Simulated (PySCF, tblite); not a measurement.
# 1-chloro-2-propanol (C₃H₇ClO): isotopologues and vibrational averages

Aim: rotational constants, zero-point energies and shieldings of isotopologues of 1-chloro-2-propanol (C₃H₇ClO) (`C[C@@H](O)CCl`).

Computed with tblite 0.8.0 (tight binding) and PySCF 2.14.0 (DFT, with response routines of our own); each step states its level. Atoms count from 0 throughout.

### 1 The starting structure

12 atoms, charge 0, multiplicity 1; geometry from: force field or distance geometry start.

Bonds of the start (Å): C0–C1 1.52, C0–H5 1.14, C0–H6 1.09, C0–H7 1.07, C1–C3 1.53, C1–H8 1.05, C1–O2 1.41, C3–Cl4 1.73, C3–H10 1.14, C3–H11 1.15, O2–H9 0.96.

### 2 GFN2-xTB relaxation, lowest of a short conformer search

The job: settings as JSON, then the geometry in Å.

```
{"job": {"xc": "GFN2-xTB", "basis": "xTB", "kind": "relax"}, "charge": 0, "multiplicity": 1}
C     -1.268500    -0.166300     0.678000
C     -0.122700     0.268900    -0.213000
O      0.189900     1.569200     0.231700
C      1.014500    -0.640500     0.270800
Cl     2.542100    -0.408000    -0.513200
H     -1.968800     0.730000     0.712200
H     -0.857400    -0.369600     1.672100
H     -1.776200    -1.024600     0.278000
H     -0.267200     0.165900    -1.249200
H      0.659300     2.073300    -0.442100
H      1.152000    -0.447800     1.383200
H      0.707900    -1.753300     0.264500
```

On the command line:

```bash
$ OMP_NUM_THREADS=1 python ens_run.py task.json out
```

This one command runs the whole study; its stages follow in the order run.

The program printed:

```text
step      E/eV     max force
  0    -505.70371    2.775
  1    -505.93476    0.896
  2    -505.97554    0.604
  3    -506.00138    0.501
  4    -506.05346    0.536
  5    -506.07540    0.437
  6    -506.09638    0.348
  7    -506.11475    0.374
  8    -506.12909    0.306
  9    -506.13755    0.249
 10    -506.14322    0.247
 11    -506.14912    0.239
 12    -506.15661    0.284
 13    -506.16394    0.253
 14    -506.16999    0.213
 15    -506.17503    0.171
 16    -506.17949    0.203
 17    -506.18339    0.201
 18    -506.18702    0.189
 19    -506.19067    0.182
 20    -506.19454    0.205
 21    -506.19857    0.161
 22    -506.20198    0.180
 23    -506.20438    0.187
 24    -506.20598    0.120
 25    -506.20729    0.084
 26    -506.20858    0.088
 27    -506.20958    0.101
 28    -506.21069    0.096
 29    -506.21154    0.068
 30    -506.21217    0.067
 31    -506.21260    0.052
 32    -506.21295    0.051
 33    -506.21331    0.053
 34    -506.21377    0.064
 35    -506.21432    0.085
 36    -506.21486    0.080
 37    -506.21528    0.051
 38    -506.21558    0.047
 39    -506.21587    0.059
 40    -506.21626    0.070
 41    -506.21679    0.075
 42    -506.21742    0.074
 43    -506.21803    0.111
 44    -506.21850    0.062
 45    -506.21888    0.054
 46    -506.21926    0.052
 47    -506.21976    0.051
 48    -506.22031    0.082
 49    -506.22095    0.093
 50    -506.22159    0.059
 51    -506.22203    0.048
 52    -506.22228    0.047
 53    -506.22247    0.048
 54    -506.22258    0.029
 55    -506.22266    0.025
 56    -506.22274    0.030
 57    -506.22283    0.032
 58    -506.22292    0.029
 59    -506.22302    0.026
 60    -506.22311    0.021
 61    -506.22317    0.020
 62    -506.22321    0.017
 63    -506.22324    0.009
 64    -506.22325    0.009
 65    -506.22325    0.008
 66    -506.22326    0.009
 67    -506.22326    0.006
 68    -506.22327    0.005
 69    -506.22327    0.006
 70    -506.22328    0.010
 71    -506.22329    0.013
 72    -506.22330    0.013
 73    -506.22332    0.014
 74    -506.22334    0.014
 75    -506.22336    0.016
 76    -506.22339    0.016
 77    -506.22340    0.009
 78    -506.22340    0.004
```

Relaxing gained 0.520 eV and moved the atoms by 0.27 Å on average (rms).

### 3 Tight optimisation and Hessian

The job: settings as JSON, then the geometry in Å.

```
{"job": {"xc": "B3LYP", "basis": "pcSseg-1", "grid": 2, "temperatures": [250, 350], "kind": "geom"}, "charge": 0, "multiplicity": 1}
C     -1.367958    -0.122122     0.702854
C     -0.126336     0.262992    -0.095255
O      0.172891     1.604953     0.193957
C      1.042238    -0.652867     0.275307
Cl     2.478995    -0.239134    -0.704514
H     -2.174528     0.560187     0.452751
H     -1.162576    -0.036766     1.766203
H     -1.670941    -1.138727     0.471421
H     -0.332726     0.148619    -1.172962
H      1.020828     1.822379    -0.214584
H      1.319568    -0.515420     1.320228
H      0.805337    -1.696837     0.077580
```

The program printed:

```text
step   0  E = -17794.5756524 eV  max force = 0.68142
step   1  E = -17794.6043083 eV  max force = 0.23156
step   2  E = -17794.6050649 eV  max force = 0.15083
step   3  E = -17794.6059242 eV  max force = 0.01932
step   4  E = -17794.6059726 eV  max force = 0.01652
step   5  E = -17794.6059812 eV  max force = 0.00900
step   6  E = -17794.6059829 eV  max force = 0.00083
step   7  E = -17794.6059829 eV  max force = 0.00083
step   8  E = -17794.6059831 eV  max force = 0.00024
harmonic wavenumbers (cm-1): 126.7 209.3 227.7 335.5 405.1 458.6 475.0 724.8 842.7 907.8 948.7 1050.5 1084.3 1161.2 1216.1 1278.6 1285.1 1389.1 1392.5 1425.9 1462.7 1476.3 1492.9 2976.2 3030.6 3075.8 3104.7 3114.6 3144.3 3738.6
```

Wall time 11 min (1 thread of Arm Neoverse V2, shared host); peak memory 0.6 GiB.

### 4 Displacements along the modes, parent

The job: settings as JSON, then the geometry in Å.

```
{"job": {"xc": "B3LYP", "basis": "pcSseg-1", "grid": 2, "temperatures": [250, 350], "kind": "vib", "mass_numbers": [12, 12, 16, 12, 35, 1, 1, 1, 1, 1, 1, 1]}, "charge": 0, "multiplicity": 1}
C     -1.368421    -0.115354     0.706147
C     -0.121688     0.257274    -0.085730
O      0.178521     1.610541     0.219015
C      1.041202    -0.661473     0.272164
Cl     2.531820    -0.237888    -0.695571
H     -2.180950     0.569228     0.445214
H     -1.182484    -0.024517     1.782085
H     -1.690542    -1.138443     0.484438
H     -0.327939     0.145409    -1.162625
H      0.985006     1.849817    -0.263933
H      1.319914    -0.549891     1.322036
H      0.820354    -1.707447     0.049746
```

The program printed:

```text
mode    cm-1    km/mol   phi_rrr   E(+)/cm-1  E(-)/cm-1
  1    126.69     3.20     -14.4      22.62      24.28
  2    209.29     2.75      17.0      38.81      38.08
  3    227.67     2.45       3.7      58.72      58.70
  4    335.46     1.34      17.6      61.18      59.89
  5    405.14   119.31     -55.8     116.11     120.38
  6    458.62    19.19       6.0      82.91      82.53
  7    474.96    11.71     -26.2      84.87      86.88
  8    724.79    38.41     170.9     136.90     124.58
  9    842.69     7.86    -106.4     148.08     155.65
 10    907.79     0.62      18.2     164.50     163.33
 11    948.66    12.75      21.7     171.97     170.36
 12   1050.48    59.83     126.1     194.08     184.91
 13   1084.35     3.97     -27.7     194.39     196.59
 14   1161.20    23.09     -26.2     208.19     210.05
 15   1216.13     2.93     -49.2     217.45     220.93
 16   1278.57    27.05      12.6     231.33     230.44
 17   1285.11    72.04      47.3     233.71     230.44
 18   1389.10    30.78       9.3     250.73     249.84
 19   1392.46     2.41      37.3     252.26     249.52
 20   1425.94     9.18     -44.5     255.30     258.41
 21   1462.75    12.00     104.8     267.26     259.75
 22   1476.27     7.89     -18.5     265.07     266.47
 23   1492.88     4.37     -62.9     266.47     271.07
 24   2976.21    38.85   -1967.6     470.97     612.14
 25   3030.56    12.40    1061.3     585.39     509.09
 26   3075.79    13.32   -1334.5     508.25     604.23
 27   3104.74    17.57    -169.6     555.62     567.67
 28   3114.64    10.86   -1074.4     525.53     602.72
 29   3144.31     7.54     -16.0     568.22     569.44
 30   3738.65    40.29   -2614.0     587.81     775.18
```

It took 12 min on 1 thread of Arm Neoverse V2, shared host; peak memory 0.68 GiB.

### 5 Displacements along the modes, 37Cl at atom 4

Changed since step 4:

```diff
@@ -1,2 +1,2 @@
-{"job": {"xc": "B3LYP", "basis": "pcSseg-1", "grid": 2, "temperatures": [250, 350], "kind": "vib", "mass_numbers": [12, 12, 16, 12, 35, 1, 1, 1, 1, 1, 1, 1]}, "charge": 0, "multiplicity": 1}
+{"job": {"xc": "B3LYP", "basis": "pcSseg-1", "grid": 2, "temperatures": [250, 350], "kind": "vib", "mass_numbers": [12, 12, 16, 12, 37, 1, 1, 1, 1, 1, 1, 1]}, "charge": 0, "multiplicity": 1}
 C     -1.368421    -0.115354     0.706147
```

The program printed:

```text
mode    cm-1    km/mol   phi_rrr   E(+)/cm-1  E(-)/cm-1
  1    126.07     3.15     -14.4      22.50      24.16
  2    207.96     2.80      17.2      38.46      37.72
  3    227.49     2.30       3.0      59.29      59.31
  4    332.96     1.28      18.3      60.75      59.42
  5    405.06   119.24     -55.6     116.10     120.34
  6    457.71    19.55       7.9      82.81      82.29
  7    474.68    11.54     -25.7      84.85      86.82
  8    721.63    37.66     167.6     136.21     124.13
  9    842.58     7.75    -106.6     148.06     155.64
 10    907.66     0.61      18.2     164.48     163.31
 11    948.63    12.67      21.8     171.97     170.35
 12   1050.45    59.90     126.0     194.07     184.90
 13   1084.19     3.97     -27.7     194.36     196.57
 14   1161.19    23.09     -26.2     208.19     210.04
 15   1216.06     2.93     -49.3     217.44     220.92
 16   1278.41    27.14      12.9     231.31     230.40
 17   1285.11    72.07      47.4     233.71     230.44
 18   1389.08    30.79       9.3     250.73     249.83
 19   1392.46     2.42      37.2     252.25     249.52
 20   1425.93     9.16     -44.5     255.30     258.41
 21   1462.74    12.01     104.9     267.26     259.74
 22   1476.27     7.89     -18.5     265.07     266.47
 23   1492.88     4.37     -62.9     266.47     271.07
 24   2976.21    38.85   -1967.6     470.97     612.14
 25   3030.56    12.40    1061.3     585.39     509.09
 26   3075.79    13.32   -1334.5     508.25     604.23
 27   3104.74    17.57    -169.6     555.62     567.67
 28   3114.64    10.86   -1074.4     525.53     602.72
 29   3144.31     7.54     -16.0     568.22     569.44
 30   3738.65    40.29   -2614.0     587.81     775.18
```

Run time: 12 min. Hardware: 1 thread of Arm Neoverse V2, shared host; peak memory 0.62 GiB.

### 6 Vibrational averages by isotopologue

The job: settings as JSON, then the geometry in Å.

```
{"job": {"xc": "B3LYP", "basis": "pcSseg-1", "grid": 2, "temperatures": [250, 350], "kind": "iso"}, "charge": 0, "multiplicity": 1}
C     -1.368421    -0.115354     0.706147
C     -0.121688     0.257274    -0.085730
O      0.178521     1.610541     0.219015
C      1.041202    -0.661473     0.272164
Cl     2.531820    -0.237888    -0.695571
H     -2.180950     0.569228     0.445214
H     -1.182484    -0.024517     1.782085
H     -1.690542    -1.138443     0.484438
H     -0.327939     0.145409    -1.162625
H      0.985006     1.849817    -0.263933
H      1.319914    -0.549891     1.322036
H      0.820354    -1.707447     0.049746
```

The program printed:

```text
parent
  Be/MHz 8480.649 2148.635 1821.43
  B0/MHz 8386.895 2130.196 1804.385
  ZPE/cm-1 21780.9
  <sigma>(0 K)/ppm 153.972 101.201 253.388 110.272 824.936 29.192 29.826 30.022 27.088 28.757 27.539 27.387
37Cl at atom 4
  Be/MHz 8479.615 2093.04 1781.365
  B0/MHz 8385.945 2075.141 1764.763
  ZPE/cm-1 21776.0
  <sigma>(0 K)/ppm 153.971 101.203 253.393 110.284 825.012 29.192 29.826 30.022 27.088 28.757 27.539 27.388
```

Rotational constants (MHz) at equilibrium and in the ground state:

| isotopologue | Be | B0 | zero-point change (cm⁻¹) |
| --- | --- | --- | --- |
| parent | 8480.6, 2148.6, 1821.4 | 8386.9, 2130.2, 1804.4 | 0.0 |
| 37Cl at atom 4 | 8479.6, 2093.0, 1781.4 | 8385.9, 2075.1, 1764.8 | -4.9 |

Shieldings of the first species (ppm): at equilibrium, the vibrational parts at 0 K, and the averages:

| atom | equilibrium | anharmonic | harmonic | 0 K | 250 K | 350 K |
| --- | --- | --- | --- | --- | --- | --- |
| C0 | 158.96 | 0.15 | -5.14 | 153.97 | 153.64 | 153.39 |
| C1 | 106.49 | -2.10 | -3.18 | 101.20 | 101.02 | 100.84 |
| O2 | 270.97 | 1.66 | -19.24 | 253.39 | 252.85 | 252.27 |
| C3 | 114.69 | -1.54 | -2.87 | 110.27 | 110.14 | 109.99 |
| Cl4 | 849.57 | -6.02 | -18.61 | 824.94 | 821.95 | 819.35 |
| H5 | 29.87 | 0.06 | -0.73 | 29.19 | 29.18 | 29.17 |
| H6 | 30.51 | 0.03 | -0.71 | 29.83 | 29.80 | 29.78 |
| H7 | 30.72 | 0.04 | -0.74 | 30.02 | 30.00 | 29.98 |
| H8 | 27.82 | -0.25 | -0.48 | 27.09 | 27.06 | 27.04 |
| H9 | 29.38 | 0.30 | -0.93 | 28.76 | 28.77 | 28.78 |
| H10 | 28.18 | -0.17 | -0.48 | 27.54 | 27.52 | 27.50 |
| H11 | 28.03 | -0.14 | -0.51 | 27.39 | 27.38 | 27.37 |

Isotope effects on the shieldings at 0 K (ppb; positive means more shielded):

| atom | 37Cl at atom 4 |
| --- | --- |
| C0 | -1 |
| C1 | 1 |
| O2 | 5 |
| C3 | 12 |
| Cl4 | 76 |
| H5 | 0 |
| H6 | 0 |
| H7 | 0 |
| H8 | 0 |
| H9 | 0 |
| H10 | 0 |
| H11 | 0 |

### 7 Summary of results

```
                   quantity                       value
                point group                          C1
    B0 of the first species  8386.9, 2130.2, 1804.4 MHz
          zero-point energy                  21781 cm⁻¹
zero-point change of σ(Cl4)                  -24.63 ppm
```

Zero-point motion changes the shielding of Cl4 most, by -24.63 ppm. The largest secondary isotope effect is 12 ppb on C3, 1 bond from the change (37Cl at atom 4). The job flags a low mode; perturbation theory is less sure for low modes. Internal rotors are held in one well.
